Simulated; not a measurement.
Geometry optimisation, RKS PBE-D4/STO-3G.

input.yaml

```yaml
crystal:
  periodic: [false, false, false]
  atoms:
    - { symbol: C, position_ang: [-0.3325, 0.9681, 0.0732] }
    - { symbol: C, position_ang: [0.3092, -0.2257, -0.3808] }
    - { symbol: C, position_ang: [0.2868, -1.4425, 0.3209] }
    - { symbol: "N", position_ang: [-0.4708, -1.4723, -0.5658] }
    - { symbol: H, position_ang: [-0.9523, 1.4358, -0.7834] }
    - { symbol: H, position_ang: [-1.0686, 0.8371, 0.8905] }
    - { symbol: H, position_ang: [0.3773, 1.7588, 0.396] }
    - { symbol: H, position_ang: [1.0679, -0.0429, -1.1798] }
    - { symbol: H, position_ang: [0.8713, -1.8627, 1.2121] }
basis:
  gaussian: { orbitals: STO-3G }
hamiltonian:
  xc: pbe
  dispersion: d4
relax:
  f_tol: 0.02
  max_steps: 50
```

Run as:

```bash
$ dft run input.yaml --threads 1 --pin off --max-ram 2048MiB --backend cpu --events-out ev --progress --plain --runs-dir out
```

Where does it end, and by what steps?

It converged. Limits of this set-up: minimal basis. After 8 steps the energy has fallen by 2.018 eV; C3 moved furthest, 0.16 Å. The start is strongly strained (largest force component 16 eV/Å).

```csv
step,energy less start (eV),largest force component (eV/Å),accepted
0,0.0000,15.687,yes
1,-1.8678,1.560,yes
2,-1.9886,0.685,yes
3,-2.0036,0.340,yes
4,-2.0165,0.188,yes
5,-2.0176,0.052,yes
6,-2.0178,0.032,yes
7,-2.0180,0.022,yes
8,-2.0180,0.007,yes
```

```xyz
9
Properties=species:S:1:pos:R:3
C -0.386 1.066 0.050
C 0.317 -0.216 -0.437
C 0.427 -1.435 0.400
N -0.531 -1.580 -0.512
H -0.891 1.575 -0.793
H -1.141 0.831 0.824
H 0.353 1.769 0.484
H 1.041 -0.070 -1.265
H 0.900 -1.986 1.232
```

Whether the end is a true minimum wasn't checked by a vibrational analysis.

The run took 11 s on 1 thread of Arm Neoverse V2, on a shared host, peak memory 0.097 GiB.
